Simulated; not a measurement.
# C4H7N (SMILES CC=C=CN): BLYP/cc-pVDZ

What is the vertical ionisation energy of C4H7N at BLYP/cc-pVDZ? 

Program for the calculation: unnamed code.

31 further runs of the same task are left out: 31 set aside as unsound or not needed. Runs told in other sessions of the task aren't counted.

## Step 1: The system as given

The species is C4H7N (12 atoms), meant as a singlet with charge 0. SMILES: `CC=C=CN`. The shape is that of a PBE0-D4/def2-TZVP optimisation. This is one conformer, not always the lowest.

Bond lengths: C1–C2 1.498 Å, C2–C3 1.304 Å, C3–C4 1.308 Å, C4–N5 1.399 Å, C1–H6 1.095 Å, C1–H7 1.095 Å, C1–H8 1.090 Å, C2–H9 1.092 Å, C4–H10 1.088 Å, N5–H11 1.009 Å, N5–H12 1.009 Å. Some angles: C1–C2–C3 125.4°, C2–C3–C4 177.7°, C3–C4–N5 126.6°, C1–C2–H9 116.0°, C3–C2–H9 118.6°, C2–C1–H6 110.8°, C2–C1–H7 110.7°, C2–C1–H8 111.2°, C3–C4–H10 119.1°, N5–C4–H10 114.2°.

## Step 2: A single-point energy at BLYP/cc-pVDZ

Input file molecule.yaml:

```yaml
crystal:
  periodic: [false, false, false]
  atoms:
    - {symbol: C, position_ang: [-1.535100, -0.098500, 1.478800]}
    - {symbol: C, position_ang: [-0.109700, -0.395400, 1.125300]}
    - {symbol: C, position_ang: [0.522000, 0.069700, 0.084200]}
    - {symbol: C, position_ang: [1.201800, 0.525100, -0.935700]}
    - {symbol: "N", position_ang: [1.393900, -0.117700, -2.163800]}
    - {symbol: H, position_ang: [-2.123200, -1.020200, 1.530100]}
    - {symbol: H, position_ang: [-1.598600, 0.373400, 2.464300]}
    - {symbol: H, position_ang: [-1.993500, 0.566200, 0.746400]}
    - {symbol: H, position_ang: [0.426100, -1.055200, 1.810500]}
    - {symbol: H, position_ang: [1.741600, 1.463900, -0.834900]}
    - {symbol: H, position_ang: [1.398100, 0.515000, -2.949800]}
    - {symbol: H, position_ang: [0.753400, -0.881400, -2.321100]}
basis:
  gaussian:
    orbitals: cc-pVDZ
hamiltonian:
  xc: {name: BLYP}
accuracy: high
output: {orbitals: {seedname: orbitals}}
```

Launch:

```sh
dft run molecule.yaml --threads 1 --pin off --max-ram 2610MiB --events-out events.jsonl --progress --plain --runs-dir runs
```

Output:

```text
Warning: RAYON_NUM_THREADS=1 ignored (pool sized by the plan → 1); use --threads N
Functional definition: BLYP
  name "BLYP"
  parameter beta = 0.0042
  parameter a = 0.04918
  parameter b = 0.132
  parameter c = 0.2533
  parameter d = 0.349
  exchange = b88_x(beta = beta)
  correlation = lyp_c(a = a, b = b, c = c, d = d)
2525 factors; integrals over basis functions are off by at most 5.8e-9 eV
mean field evaluation 1: about -5734.5413 eV, gradient 7.2e1 eV
mean field evaluation 2: about -5720.5105 eV, gradient 1.0e2 eV
mean field evaluation 4: about -5747.6662 eV, gradient 7.9e0 eV
mean field evaluation 8: about -5747.8129 eV, gradient 1.2e-1 eV
mean field evaluation 16: about -5747.8129 eV, gradient 1.4e-5 eV
mean field -5747.81292141 eV, -211.2282288542 hartree, gradient 4.2e-8 eV, S^2 0.000000; 0 other end points of the search recorded, 0 dependent functions left out
reference -5747.81298502 eV, -211.2282311918 hartree; 19, 19 occupied and 86, 86 virtual orbitals, 2525 factors
Total energy: -5747.81298502 eV, -211.2282311918 hartree
```

It took 7.5 s on 1 thread of Arm Neoverse V2, shared host; peak memory 0.31 GiB.

## Step 3: The doublet cation

Input file input.yaml:

```yaml
crystal:
  periodic: [false, false, false]
  atoms:
    - {symbol: C, position_ang: [-1.535100, -0.098500, 1.478800]}
    - {symbol: C, position_ang: [-0.109700, -0.395400, 1.125300]}
    - {symbol: C, position_ang: [0.522000, 0.069700, 0.084200]}
    - {symbol: C, position_ang: [1.201800, 0.525100, -0.935700]}
    - {symbol: "N", position_ang: [1.393900, -0.117700, -2.163800]}
    - {symbol: H, position_ang: [-2.123200, -1.020200, 1.530100]}
    - {symbol: H, position_ang: [-1.598600, 0.373400, 2.464300]}
    - {symbol: H, position_ang: [-1.993500, 0.566200, 0.746400]}
    - {symbol: H, position_ang: [0.426100, -1.055200, 1.810500]}
    - {symbol: H, position_ang: [1.741600, 1.463900, -0.834900]}
    - {symbol: H, position_ang: [1.398100, 0.515000, -2.949800]}
    - {symbol: H, position_ang: [0.753400, -0.881400, -2.321100]}
basis:
  gaussian: {orbitals: cc-pVDZ}
total_charge: 1
magnetization: {spin_polarized: true, initial_magnetization: 1}
hamiltonian: {xc: {name: BLYP}}
accuracy: high
output: {orbitals: {seedname: orbitals}}
```

Launch:

```sh
dft run input.yaml --threads 1 --pin off --max-ram 2610MiB --events-out events.jsonl --progress --plain --runs-dir runs
```

Output:

```text
Warning: RAYON_NUM_THREADS=1 ignored (pool sized by the plan → 1); use --threads N
[... 9 set-up lines as earlier in the session ...]
2524 factors; integrals over basis functions are off by at most 5.8e-9 eV
mean field evaluation 1: about -5724.2905 eV, gradient 5.6e1 eV
mean field evaluation 2: about -5709.5325 eV, gradient 7.6e1 eV
mean field evaluation 4: about -5739.9395 eV, gradient 8.4e0 eV
mean field evaluation 8: about -5740.3080 eV, gradient 1.3e-1 eV
mean field evaluation 16: about -5740.3033 eV, gradient 2.9e-4 eV
mean field evaluation 32: about -5740.1599 eV, gradient 4.8e0 eV
mean field -5740.30326601 eV, -210.9522541087 hartree, gradient 3.1e-8 eV, S^2 0.753343; 1 other end points of the search recorded, 0 dependent functions left out
reference -5740.30332351 eV, -210.9522562217 hartree; 19, 18 occupied and 86, 87 virtual orbitals, 2524 factors
Total energy: -5740.30332351 eV, -210.9522562217 hartree
```

Run time: 13 s. Hardware: 1 thread of Arm Neoverse V2, shared host; peak memory 0.37 GiB.

## Step 4: What came out

At BLYP/cc-pVDZ:

| quantity | value |
| --- | --- |
| singlet C4H7N: total energy | -211.22823 Eh |
| singlet C4H7N: HOMO energy | -4.27 eV |
| singlet C4H7N: LUMO energy | -0.13 eV |
| singlet C4H7N: HOMO–LUMO gap | 4.14 eV |
| doublet cation: total energy | -210.95226 Eh |
| doublet cation: HOMO energy (highest over α and β) | -11.70 eV |
| doublet cation: LUMO energy (lowest over α and β) | -10.74 eV |
| doublet cation: ⟨S²⟩ | 0.753 |
| vertical ionisation energy (to the doublet cation) | 7.510 eV |

In words: The vertical ionisation energy comes to 7.51 eV (725 kJ/mol). The negative HOMO energy of the first species, 4.27 eV, lies 3.24 eV below that difference.
